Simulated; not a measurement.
# Nudged elastic band run: CH5AlCl

Input:

```yaml
crystal:
  periodic: [false, false, false]
  atoms:
    - { symbol: Al, position_ang: [-0.018228, -0.000334, -0.471674] }
    - { symbol: H, position_ang: [-0.092479, -0.000368, 1.108125] }
    - { symbol: H, position_ang: [1.305244, -2.0e-05, -1.341481] }
    - { symbol: Cl, position_ang: [-1.845006, -0.000834, -1.525444] }
    - { symbol: C, position_ang: [0.017806, 0.000325, 4.033253] }
    - { symbol: H, position_ang: [-0.56768, -0.90977, 4.017064] }
    - { symbol: H, position_ang: [1.098744, -0.051201, 4.061063] }
    - { symbol: H, position_ang: [-0.478502, 0.962102, 4.025593] }
magnetization:
  spin_polarized: true
  initial_magnetization: 1
basis:
  gaussian: { orbitals: "6-31G*" }
hamiltonian:
  xc: pbe0
  dispersion: d4
neb:
  order_check: false
  images: 5
  f_tol: 0.05
  max_iterations: 60
  final_atoms:
    - { symbol: Al, position_ang: [-0.03576567, -0.00059167, -0.82414271] }
    - { symbol: H, position_ang: [0.01129679, 0.00165255, 2.58083214] }
    - { symbol: H, position_ang: [1.28762647, -0.00044883, -1.74136969] }
    - { symbol: Cl, position_ang: [-1.86771985, -0.00059238, -1.89810257] }
    - { symbol: C, position_ang: [0.00756004, 0.00029841, 3.67443316] }
    - { symbol: H, position_ang: [-0.55120014, -0.86678385, 4.0345445] }
    - { symbol: H, position_ang: [1.0349809, -0.04884386, 4.04312423] }
    - { symbol: H, position_ang: [-0.46687956, 0.91520963, 4.03717995] }
  initial_path:
    images:
      - { positions_ang: [[-0.018228, -0.000334, -0.471674], [-0.092479, -0.000368, 1.108125], [1.305244, -2.0e-05, -1.341481], [-1.845006, -0.000834, -1.525444], [0.017806, 0.000325, 4.033253], [-0.56768, -0.90977, 4.017064], [1.098744, -0.051201, 4.061063], [-0.478502, 0.962102, 4.025593]] }
      - { positions_ang: [[-0.0113867, -0.00022261, -0.31441694], [-0.06168429, -0.00024509, 1.3421152], [1.32160433, -9.01e-06, -1.15369322], [-1.87248056, -0.00056226, -1.3894469], [0.01121823, 0.00021705, 3.76220012], [-0.56769923, -0.90001473, 3.87465854], [1.0800803, -0.05059689, 3.90470021], [-0.47975307, 0.95133354, 3.880382]] }
      - { positions_ang: [[-0.00454541, -0.00011122, -0.15715989], [-0.03088959, -0.00012219, 1.57610539], [1.33796465, 1.97e-06, -0.96590544], [-1.89995511, -0.00029051, -1.25344981], [0.00463047, 0.0001091, 3.49114724], [-0.56771847, -0.89025946, 3.73225309], [1.06141659, -0.04999278, 3.74833741], [-0.48100414, 0.94056509, 3.735171]] }
      - { positions_ang: [[0.00229589, 1.7e-07, 9.717e-05], [-9.488e-05, 7.2e-07, 1.81009559], [1.35432498, 1.296e-05, -0.77811766], [-1.92742967, -1.877e-05, -1.11745271], [-0.0019573, 1.15e-06, 3.22009436], [-0.5677377, -0.88050419, 3.58984763], [1.04275289, -0.04938867, 3.59197462], [-0.48225521, 0.92979663, 3.58996]] }
      - { positions_ang: [[-0.0103913, -0.00019711, -0.27464946], [0.00370235, 0.00055133, 2.06700777], [1.33209214, -0.00014097, -1.09920167], [-1.9075264, -0.00020997, -1.37766933], [0.00121515, 0.00010023, 3.37154063], [-0.56222518, -0.87593074, 3.73807992], [1.04016223, -0.04920707, 3.74235782], [-0.47713, 0.9249343, 3.73903331]] }
      - { positions_ang: [[-0.02307849, -0.00039439, -0.54939608], [0.00749957, 0.00110194, 2.32391996], [1.30985931, -0.0002949, -1.42028568], [-1.88762312, -0.00040118, -1.63788595], [0.0043876, 0.00019932, 3.52298689], [-0.55671266, -0.8713573, 3.88631221], [1.03757157, -0.04902546, 3.89274102], [-0.47200478, 0.92007197, 3.88810663]] }
      - { positions_ang: [[-0.03576567, -0.00059167, -0.82414271], [0.01129679, 0.00165255, 2.58083214], [1.28762647, -0.00044883, -1.74136969], [-1.86771985, -0.00059238, -1.89810257], [0.00756004, 0.00029841, 3.67443316], [-0.55120014, -0.86678385, 4.0345445], [1.0349809, -0.04884386, 4.04312423], [-0.46687956, 0.91520963, 4.03717995]] }
```

Run as:

```bash
$ dft run input.yaml --threads 1 --pin off --max-ram 2048MiB --backend cpu --events-out ev --progress --plain --runs-dir out
```

Output, in part (warnings, iteration lines, the closing report on the highest movable image, with atoms numbered from 0):

```
NEB end point (image 0): max|allowed force component| = 8.659e-3 eV/Å (the criterion of neb.relax_end_points is 1.000e-2)
NEB end point (image 6): max|allowed force component| = 1.877e-2 eV/Å (the criterion of neb.relax_end_points is 1.000e-2)
NEB iter   1: max|band force component| = 3.199e0 eV/Å  barrier→ = 0.2429 eV  barrier← = 1.4965 eV  Δτ_max = 0.1968 Å  (185 SCF iters)
NEB iter   2: max|band force component| = 1.654e0 eV/Å  barrier→ = 0.1203 eV  barrier← = 1.3739 eV  Δτ_max = 0.1947 Å  (148 SCF iters)
NEB iter   3: max|band force component| = 2.880e0 eV/Å  barrier→ = 0.4201 eV  barrier← = 1.6737 eV  Δτ_max = 0.1039 Å  (145 SCF iters)
NEB iter   4: max|band force component| = 4.855e-1 eV/Å  barrier→ = 0.0674 eV  barrier← = 1.3210 eV  CI = image 2  Δτ_max = 0.1890 Å  (140 SCF iters)
NEB iter   5: max|band force component| = 5.484e-1 eV/Å  barrier→ = 0.1594 eV  barrier← = 1.4130 eV  CI = image 2  Δτ_max = 0.0997 Å  (139 SCF iters)
NEB iter   6: max|band force component| = 1.069e0 eV/Å  barrier→ = 0.1511 eV  barrier← = 1.4047 eV  CI = image 2  Δτ_max = 0.0491 Å  (135 SCF iters)
NEB iter   7: max|band force component| = 4.940e-1 eV/Å  barrier→ = 0.1296 eV  barrier← = 1.3831 eV  CI = image 2  Δτ_max = 0.0673 Å  (130 SCF iters)
NEB iter   8: max|band force component| = 7.770e-2 eV/Å  barrier→ = 0.1171 eV  barrier← = 1.3707 eV  CI = image 2  Δτ_max = 0.0951 Å  (131 SCF iters)
NEB iter   9: max|band force component| = 8.467e-1 eV/Å  barrier→ = 0.1164 eV  barrier← = 1.3700 eV  CI = image 2  Δτ_max = 0.0496 Å  (130 SCF iters)
NEB iter  10: max|band force component| = 9.284e-2 eV/Å  barrier→ = 0.1160 eV  barrier← = 1.3696 eV  CI = image 2  Δτ_max = 0.0358 Å  (126 SCF iters)
NEB iter  11: max|band force component| = 3.582e-2 eV/Å  barrier→ = 0.1159 eV  barrier← = 1.3695 eV  CI = image 2  Δτ_max = 0.0000 Å  (266 SCF iters)
Total energy: -20227.71955898 eV, -743.3549829516 hartree
Atom 0 at     0.011129     0.001196    -0.021781 Å, force     0.005239    -0.000270     0.004194 eV/Å
Atom 1 at    -0.029806     0.003237     1.637741 Å, force     0.002894    -0.000240    -0.001089 eV/Å
Atom 2 at     1.317164     0.000991    -0.931586 Å, force    -0.002929     0.000230    -0.003263 eV/Å
Atom 3 at    -1.830835    -0.004034    -1.064869 Å, force    -0.001476     0.000125     0.001115 eV/Å
Atom 4 at    -0.011906    -0.000133     3.447124 Å, force    -0.001153    -0.000582    -0.001138 eV/Å
Atom 5 at    -0.593827    -0.900661     3.612879 Å, force    -0.001306    -0.000427    -0.000553 eV/Å
Atom 6 at     1.059538    -0.053761     3.610344 Å, force    -0.000406     0.000410     0.001261 eV/Å
Atom 7 at    -0.501558     0.953064     3.616647 Å, force    -0.000863     0.000755    -0.000528 eV/Å
Dipole moment:     0.306250     0.001065     0.318917 e Å
```

It converged. A vibrational analysis at the climbing image gives one clearly imaginary mode, 451i cm⁻¹, and a faint second one (13i cm⁻¹) that may be numerical noise or a soft torsion: probably a first-order saddle point.

Final band (atoms are numbered from 1 in the order of the input):

| image | path coordinate (Å) | energy (eV) | Al1–H2 (Å) | H2–C5 (Å) |
| --- | --- | --- | --- | --- |
| 0 | 0.00 | 0.000 | 1.58 | 2.93 |
| 1 | 0.67 | 0.018 | 1.58 | 2.47 |
| 2 | 1.35 | 0.116 | 1.66 | 1.81 |
| 3 | 1.89 | -1.021 | 2.24 | 1.14 |
| 4 | 2.43 | -1.196 | 2.65 | 1.10 |
| 5 | 2.97 | -1.244 | 3.02 | 1.09 |
| 6 | 3.51 | -1.254 | 3.41 | 1.09 |

The run took 3.7 min on 1 thread of Arm Neoverse V1 (shared host), peak memory 0.16 GiB.
